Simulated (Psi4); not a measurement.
# A workflow on OF (Oxygen monofluoride)

Aim: a structure relaxation (doublet OF, UB3LYP-D3(BJ)/pcseg-1), then the energy (singlet OF+, B3LYP-D3(BJ)/pcseg-1), then a structure relaxation (singlet OF+, B3LYP-D3(BJ)/pcseg-1), then a single-point energy (doublet OF, UB3LYP-D3(BJ)/pcseg-1) of FO. 

The results are computed with Psi4 1.11.

## Step 1: Starting point

OF: 2 atoms, total charge 0, spin state doublet. As SMILES, `[O]F`. All atoms were displaced at random from a relaxed shape. The run starts from this shape.

Bond lengths: O1–F2 1.247 Å.

## Step 2: A structure relaxation at UB3LYP-D3(BJ)/pcseg-1 (density fitting) (run 1)

Input file job.dat:

```
memory 1600 MB

molecule mol {
  0 2
  O      0.038564     0.011857     0.038111
  F     -0.020223     0.015345     1.283496
  units angstrom
  symmetry c1
}

set basis pcseg-1
set reference uks

opt('b3lyp-d3bj')
print_variables()
```

The run is started by

```console
$ psi4 -n 1 job.dat job.out
```

job.out:

```text
Psi4 1.11 release

gradient() will perform analytic gradient computation.

   => Loading Basis Set <=

    Name: PCSEG-1
    Role: ORBITAL
    Keyword: BASIS

   => B3LYP-D3(BJ): Empirical Dispersion <=

        s6 =       1.000000
        s8 =       1.988900
        a1 =       0.398100
        a2 =       4.421100

         ---------------------------------------------------------
                                   SCF
                              UKS Reference
                        1 Threads,   1525 MiB Core
         ---------------------------------------------------------

  ==> Geometry <==

    Molecular point group: c1
    Full point group: C_inf_v

    Geometry (in Angstrom), charge = 0, multiplicity = 2:

       Center              X                  Y                   Z               Mass
    ------------   -----------------  -----------------  -----------------  -----------------
         O            0.000000000000    -0.000000000000    -0.676893929779    15.994914619570
         F           -0.000000000000     0.000000000000     0.569882664379    18.998403162730

  Running in c1 symmetry.

  Rotational constants: A = ************  B =      1.24884  C =      1.24884 [cm^-1]
  Rotational constants: A = ************  B =  37439.15284  C =  37439.15284 [MHz]
  Nuclear repulsion =   30.559411643429396

  Charge       = 0
  Multiplicity = 2
  Electrons    = 17
  Nalpha       = 9
  Nbeta        = 8

  ==> Algorithm <==

  SCF Algorithm Type is DF.
  DIIS enabled.
  MOM disabled.
  Fractional occupation disabled.
  Guess Type is SAD.
  Energy threshold   = 1.00e-08
  Density threshold  = 1.00e-08
  Integral threshold = 1.00e-12

  ==> Primary Basis <==

  Basis Set: PCSEG-1
    Blend: PCSEG-1
    Number of shells: 12
    Number of basis functions: 28
    Number of Cartesian functions: 30
    Spherical Harmonics?: true
    Max angular momentum: 2

  ==> DFT Potential <==

   => LibXC <=

    Version 7.1.2

   => Composite Functional: B3LYP-D3BJ2B <=

    B3LYP-d3bj2b Hyb-GGA Exchange-Correlation Functional

    Deriv               =              1
    GGA                 =           TRUE
    Meta                =          FALSE

    Exchange Hybrid     =           TRUE
    MP2 Hybrid          =          FALSE

   => Exchange Functionals <=

    0.0800   Slater exchange
    0.7200         Becke 88

   => Exact (HF) Exchange <=

    0.2000               HF

   => Correlation Functionals <=

    0.1900   Vosko, Wilk & Nusair (VWN5_RPA)
    0.8100   Lee, Yang & Parr

   => LibXC Density Thresholds  <==

    XC_HYB_GGA_XC_B3LYP:  1.00E-15

   => Molecular Quadrature <=

    Radial Scheme          =       TREUTLER
    Pruning Scheme         =           NONE
    Nuclear Scheme         =       TREUTLER

    Blocking Scheme        =         OCTREE
    BS radius alpha        =              1
    Pruning alpha          =              1
    Radial Points          =             75
    Spherical Points       =            302
    Total Points           =          42471
    Total Blocks           =            383
    Max Points             =            254
    Max Functions          =             28
    Weights Tolerance      =       1.00E-15

   => Loading Basis Set <=

    Name: (PCSEG-1 AUX)
    Role: JKFIT
    Keyword: DF_BASIS_SCF

  ==> Integral Setup <==

  DFHelper Memory: AOs need 0.001 GiB; user supplied 1.085 GiB.
  SCF_SUBTYPE=INCORE selected. In-core MEM_DF algorithm will be used.
  Using in-core AOs.

  ==> MemDFJK: Density-Fitted J/K Matrices <==

    J tasked:                   Yes
    K tasked:                   Yes
    wK tasked:                   No
    Memory [MiB]:              1110
    Algorithm:                 Core
    Schwarz Cutoff:           1E-12
    Mask sparsity (%):       0.0000
    Fitting Condition:        1E-10

   => Auxiliary Basis Set <=

  Basis Set: (PCSEG-1 AUX)
    Blend: DEF2-UNIVERSAL-JKFIT
    Number of shells: 50
    Number of basis functions: 154
    Number of Cartesian functions: 186
    Spherical Harmonics?: true
    Max angular momentum: 4

  Cached 100.0% of DFT collocation blocks in 0.033 [GiB].

  Minimum eigenvalue in the overlap matrix is 2.6808026834E-02.
  Reciprocal condition number of the overlap matrix is 9.4039252091E-03.
    Using symmetric orthogonalization.

  ==> Pre-Iterations <==

  SCF Guess: Superposition of Atomic Densities via on-the-fly atomic UHF (no occupation information).

   -------------------------
    Irrep   Nso     Nmo
   -------------------------
     A         28      28
   -------------------------
    Total      28      28
   -------------------------

  ==> Iterations <==

                           Total Energy        Delta E     RMS |[F,P]|

   @DF-UKS iter SAD:  -174.65745065137170   -1.74657e+02   0.00000e+00
   @DF-UKS iter   1:  -174.79622565576179   -1.38775e-01   1.01929e-02 DIIS/ADIIS
   @DF-UKS iter   2:  -174.76201937951535    3.42063e-02   1.58823e-02 DIIS/ADIIS
   @DF-UKS iter   3:  -174.82882117677553   -6.68018e-02   2.45544e-03 DIIS/ADIIS
   @DF-UKS iter   4:  -174.83032174863496   -1.50057e-03   8.25286e-04 DIIS/ADIIS
   @DF-UKS iter   5:  -174.83050227328937   -1.80525e-04   2.55181e-04 DIIS/ADIIS
   @DF-UKS iter   6:  -174.83052598153287   -2.37082e-05   5.26682e-05 DIIS
   @DF-UKS iter   7:  -174.83052796341377   -1.98188e-06   7.89225e-06 DIIS
   @DF-UKS iter   8:  -174.83052800852357   -4.51098e-08   1.67952e-06 DIIS
   @DF-UKS iter   9:  -174.83052801051360   -1.99003e-09   2.78636e-07 DIIS
   @DF-UKS iter  10:  -174.83052801059202   -7.84155e-11   4.90073e-08 DIIS
   @DF-UKS iter  11:  -174.83052801059412   -2.10321e-12   9.06280e-09 DIIS
  Energy and wave function converged.

[... 7 lines left out ...]
   @Spin Contamination Metric:   2.250914543E-03
[... 3 lines left out ...]
   @S   Observed:                5.000000000E-01
[... 48 lines left out ...]
    One-Electron Energy =                -302.6345471365383446
[... 3 lines left out ...]
    VV10 Nonlocal Energy =                  0.0000000000000000
[... 26 lines left out ...]
 Dipole Z            :          0.6517448           -0.5408537            0.1108910
[... 111 lines left out ...]
	   Step    Total Energy     Delta E     Max Force     RMS Force      Max Disp      RMS Disp   ~
[... 115 lines left out ...]
   @DF-UKS iter   0:  -174.79386101409506   -1.74794e+02   7.71727e-03
[... 3 lines left out ...]
   @DF-UKS iter   4:  -174.84078835396025   -1.32475e-04   5.22850e-05 DIIS
[... 3 lines left out ...]
   @DF-UKS iter   8:  -174.84079004456714   -1.40645e-09   2.15725e-07 DIIS
[... 11 lines left out ...]
   @Spin Contamination Metric:   2.400168644E-03
[... 3 lines left out ...]
   @S   Observed:                5.000000000E-01
[... 13 lines left out ...]
    One-Electron Energy =                -299.3859340230738439
[... 3 lines left out ...]
    VV10 Nonlocal Energy =                  0.0000000000000000
[... 26 lines left out ...]
 Dipole Z            :          0.5940324           -0.5728445            0.0211879
[... 80 lines left out ...]
	   Step    Total Energy     Delta E     Max Force     RMS Force      Max Disp      RMS Disp
[... 84 lines left out ...]
   @DF-UKS iter   0:  -174.82583519447138   -1.74826e+02   2.70181e-03
[... 3 lines left out ...]
   @DF-UKS iter   4:  -174.84194742382948   -2.42792e-05   1.92984e-05 DIIS
[... 3 lines left out ...]
   @DF-UKS iter   8:  -174.84194771707553   -3.75877e-10   1.19545e-07 DIIS
[... 11 lines left out ...]
   @Spin Contamination Metric:   2.511139691E-03
[... 3 lines left out ...]
   @S   Observed:                5.000000000E-01
[... 13 lines left out ...]
    One-Electron Energy =                -298.2048215106124758
[... 3 lines left out ...]
    VV10 Nonlocal Energy =                  0.0000000000000000
[... 26 lines left out ...]
 Dipole Z            :          0.5729818           -0.5853516           -0.0123698
[... 80 lines left out ...]
	   Step    Total Energy     Delta E     Max Force     RMS Force      Max Disp      RMS Disp
[... 84 lines left out ...]
   @DF-UKS iter   0:  -174.83736634608698   -1.74837e+02   7.87024e-04
[... 3 lines left out ...]
   @DF-UKS iter   4:  -174.84204820922616   -2.13017e-06   5.64480e-06 DIIS
[... 3 lines left out ...]
   @DF-UKS iter   8:  -174.84204823754902   -4.10978e-11   3.73149e-08 DIIS
[... 11 lines left out ...]
   @S^2 Expected:                7.500000000E-01
[... 4 lines left out ...]
    Final Occupation by Irrep:
[... 12 lines left out ...]
    Two-Electron Energy =                 110.2148383545491583
[... 3 lines left out ...]
    Total Energy =                       -174.8420482375497045
[... 65 lines left out ...]
    Weights Tolerance      =       1.00E-15
[... 42 lines left out ...]
	  Convergence Criteria     1.00e-06 *    3.00e-04 *             o    1.20e-03 *             o
[... 83 lines left out ...]
   @DF-UKS iter   1:  -174.84205624333521   -1.42816e-03   7.05922e-05 DIIS
[... 3 lines left out ...]
   @DF-UKS iter   5:  -174.84205769636861   -2.06160e-09   9.37857e-07 DIIS
[... 3 lines left out ...]
   @DF-UKS iter   9:  -174.84205769708444   -8.52651e-14   1.14273e-09 DIIS
[... 11 lines left out ...]
   @S^2 Observed:                7.525696383E-01
[... 10 lines left out ...]
  @DF-UKS Final Energy:  -174.84205769708444
[... 6 lines left out ...]
    DFT Exchange-Correlation Energy =     -15.2537573826341379
[... 26 lines left out ...]
 Dipole X            :          0.0000000            0.0000000            0.0000000
[... 75 lines left out ...]
	                                 ==> Convergence Check <==
[... 72 lines left out ...]
                           Total Energy        Delta E     RMS |[F,P]|
[... 4 lines left out ...]
   @DF-UKS iter   3:  -174.84205859208774   -4.09489e-07   8.90087e-06 DIIS
[... 3 lines left out ...]
   @DF-UKS iter   7:  -174.84205861187684   -6.08225e-12   2.42017e-08 DIIS
[... 11 lines left out ...]
   @S^2 Expected:                7.500000000E-01
[... 39 lines left out ...]
    Final Occupation by Irrep:
[... 12 lines left out ...]
    Two-Electron Energy =                 110.1461719808209949
[... 3 lines left out ...]
    Total Energy =                       -174.8420586118772917
[... 22 lines left out ...]
 L = 1.  Multiply by 2.5417464519 to convert [e a0] to [Debye]
 Dipole X            :         -0.0000000            0.0000000           -0.0000000
 Dipole Y            :          0.0000000           -0.0000000            0.0000000
 Dipole Z            :          0.5643261           -0.5906713           -0.0263452
 Magnitude           :                                                    0.0263452

 ------------------------------------------------------------------------------------

	total time  =          1 seconds =       0.02 minutes

         ------------------------------------------------------------
                                   SCF GRAD
         ------------------------------------------------------------

  ==> Geometry <==

    Molecular point group: c1
    Full point group: C_inf_v

    Geometry (in Angstrom), charge = 0, multiplicity = 2:

       Center              X                  Y                   Z               Mass
    ------------   -----------------  -----------------  -----------------  -----------------
         O            0.000000000000    -0.000000000000    -0.739242056862    15.994914619570
         F           -0.000000000000     0.000000000000     0.622374074359    18.998403162730

  Nuclear repulsion =   27.982012179958314

   => Molecular Quadrature <=

    Radial Scheme          =       TREUTLER
    Pruning Scheme         =           NONE
    Nuclear Scheme         =       TREUTLER

    Blocking Scheme        =         OCTREE
    BS radius alpha        =              1
    Pruning alpha          =              1
    Radial Points          =             75
    Spherical Points       =            302
    Total Points           =          42501
    Total Blocks           =            379
    Max Points             =            256
    Max Functions          =             28
    Weights Tolerance      =       1.00E-15

  -Total Gradient:
     Atom            X                  Y                   Z
    ------   -----------------  -----------------  -----------------
       1       -0.000000000000     0.000000000000     0.000272145771
       2       -0.000000000000     0.000000000000    -0.000275204142

	total time  =          0 seconds =       0.00 minutes

    			-----------------------------------------

    			 OPTKING 3.0: for geometry optimizations

    			        with contributions from

    			-----------------------------------------

	                            ===> Fragment 1 <==

	 Z (Atomic Numbers)          Masses                          Geom
	       8.000000            15.994915          0.00000000 -0.00000000 -1.39696503
	       9.000000            18.998403         -0.00000000  0.00000000  1.17611655

	 - Coordinate -           - BOHR/RAD -       - ANG/DEG -
	 R(1,2)           =         2.573082           1.361616

	        --- Internal Coordinate Step in ANG or DEG, aJ/ANG or AJ/DEG ---
	-------------------------------------------------------------------------------
	           Coordinate      Previous         Force          Change          New
	           ----------      --------        ------          ------        ------
	               R(1,2)       1.36162        0.00225        0.00034       1.36195
	-------------------------------------------------------------------------------

	                                 ==> Convergence Check <==

	Measures of convergence in internal coordinates in au.

	Criteria marked as inactive (o), active & met (*), and active & unmet ( ).

	----------------------------------------------------------------------------------------------
	   Step    Total Energy     Delta E     Max Force     RMS Force      Max Disp      RMS Disp
	----------------------------------------------------------------------------------------------
	  Convergence Criteria     1.00e-06 *    3.00e-04 *             o    1.20e-03 *             o
	----------------------------------------------------------------------------------------------
	     6    -174.84205861   -9.15e-07 *    2.74e-04 *    2.74e-04 o    6.34e-04 *    6.34e-04 o  ~
	----------------------------------------------------------------------------------------------

Next Geometry in Ang
	Fragment 1 (Ang)

	    O   0.0000000000  -0.0000000000  -0.7394097742
	    F  -0.0000000000   0.0000000000   0.6225417917

    Final optimized geometry and variables:
    Molecular point group: c1
    Full point group: C_inf_v

    Geometry (in Angstrom), charge = 0, multiplicity = 2:

    O            0.000000000000    -0.000000000000    -0.739242056862
    F           -0.000000000000     0.000000000000     0.622374074359

  Variable Map:
  ----------------------------------------------------------------------------
  "B3LYP-D3(BJ) DISPERSION CORRECTION ENERGY" =>      -0.000349055110
  "CURRENT ENERGY"                            =>    -174.842058611877
  "CURRENT REFERENCE ENERGY"                  =>    -174.842058611877
  "DD SOLVATION ENERGY"                       =>       0.000000000000
  "DFT FUNCTIONAL TOTAL ENERGY"               =>    -174.841709556768
  "DFT TOTAL ENERGY"                          =>    -174.842058611877
  "DFT VV10 ENERGY"                           =>       0.000000000000
  "DFT XC ENERGY"                             =>     -15.253396322588
  "DISPERSION CORRECTION ENERGY"              =>      -0.000349055110
  "GRID ELECTRONS ALPHA"                      =>       9.000000948839
  "GRID ELECTRONS BETA"                       =>       8.000000857532
  "GRID ELECTRONS TOTAL"                      =>      17.000001806370
  "NUCLEAR REPULSION ENERGY"                  =>      27.982012179958
  "ONE-ELECTRON ENERGY"                       =>    -297.716497394959
  "OPTIMIZATION ITERATIONS"                   =>       6.000000000000
  "PCM POLARIZATION ENERGY"                   =>       0.000000000000
  "PE ENERGY"                                 =>       0.000000000000
  "SCF ITERATION ENERGY"                      =>    -174.842058611877
  "SCF ITERATIONS"                            =>       8.000000000000
  "SCF TOTAL ENERGY"                          =>    -174.842058611877
  "TWO-ELECTRON ENERGY"                       =>     110.146171980821
  "XC GRID RADIAL POINTS"                     =>      75.000000000000
  "XC GRID SPHERICAL POINTS"                  =>     302.000000000000
  "XC GRID TOTAL POINTS"                      =>   42501.000000000000

  Array Variable Map:
  ----------------------------------------------------------------------------
  "-D GRADIENT"                               =>      -0.000000000000 ... -0.000000267430 2 by 3
  "B3LYP-D3(BJ) DISPERSION CORRECTION GRADIENT" =>      -0.000000000000 ... -0.000000267430 2 by 3
  "CURRENT DIPOLE"                            =>      -0.000000000000 ... -0.026345186206 1 by 3
  "CURRENT GRADIENT"                          =>      -0.000000000000 ... -0.000275204142 2 by 3
  "DFT TOTAL GRADIENT"                        =>      -0.000000000000 ... -0.000275204142 2 by 3
  "DISPERSION CORRECTION GRADIENT"            =>      -0.000000000000 ... -0.000000267430 2 by 3
  "SCF DIPOLE"                                =>      -0.000000000000 ... -0.026345186206 1 by 3
  "SCF TOTAL ENERGIES"                        =>    -174.841614823306 ... -174.842058611877 1 by 9
  "SCF TOTAL GRADIENT"                        =>      -0.000000000000 ... -0.000275204142 2 by 3

    Psi4 run time: 0:00:06.48

[set-up sections that repeat, and orbital energies of the middle runs, are left out above]
```

The script printed:

```text
Optimizer: Optimization complete!
```

Wall time 7.5 s (1 thread of Intel Xeon 6975P-C (Granite Rapids), shared host); peak memory 0.26 GiB.

Step by step:

| step | energy from the first frame kept (eV) | largest force (eV/Å) |
| --- | --- | --- |
| 0 | 0.0000 | 6.1709 |
| 1 | -0.2792 | 1.7382 |
| 2 | -0.3107 | 0.4840 |
| 3 | -0.3135 | 0.1461 |
| 4 | -0.3137 | 0.0452 |
| 5 | -0.3138 | 0.0142 |

After the run. Bond lengths: O1–F2 1.362 Å.

## Step 3: The singlet cation: a single-point energy at B3LYP-D3(BJ)/pcseg-1 (density fitting) (run 2)

Input file job.py:

```python
import psi4

psi4.set_memory('1600 MB')
psi4.set_num_threads(1)
psi4.core.set_output_file('output.dat', False)

mol = psi4.geometry("""
1 1
O      0.041504     0.011683    -0.024168
F     -0.022698     0.015492     1.335929
symmetry c1
""")

options = {'basis': 'pcseg-1'}
psi4.set_options(options)

energy_value = psi4.energy('b3lyp-d3(bj)')
print(f'total energy {energy_value:.8f} hartree = {energy_value * 27.211386:.5f} eV')
```

The run is started by

```console
$ python job.py
```

output.dat, shortened:

```text
[...]
  Running in c1 symmetry.
[...]
  Nuclear repulsion =   27.981998853832366
[...]
  Multiplicity = 1
[...]
  Nalpha       = 8
  Nbeta        = 8
[...]
    Number of basis functions: 28
[...]
   @DF-RKS iter   1:  -174.22549019556121    2.43838e-01   1.25336e-02 ADIIS/DIIS
[...]
   @DF-RKS iter   8:  -174.27104350302409   -1.39761e-08   7.22833e-07 DIIS
[...]
    Orbital Energies [Eh]
    ---------------------
    Doubly Occupied:
       1A    -25.295178     2A    -19.847399     3A     -1.800561
       4A     -1.418801     5A     -1.034676     6A     -0.984538
       7A     -0.984333     8A     -0.811300
[...]
  @DF-RKS Final Energy:  -174.27104350302409
   => Energetics <=
    Nuclear Repulsion Energy =             27.9819988538323656
    One-Electron Energy =                -289.5038207322037920
    Two-Electron Energy =                 102.0714328152736101
    DFT Exchange-Correlation Energy =     -14.8203053848162636
    Empirical Dispersion Energy =          -0.0003490551099852
    VV10 Nonlocal Energy =                  0.0000000000000000
    Total Energy =                       -174.2710435030240603
[...]
```

The script printed:

```text
total energy -174.27104350 hartree = -4742.15663 eV
```

Wall time 2.7 s (1 thread of Intel Xeon 6975P-C (Granite Rapids), shared host); peak memory 0.24 GiB.

[end of part 1 of 2]
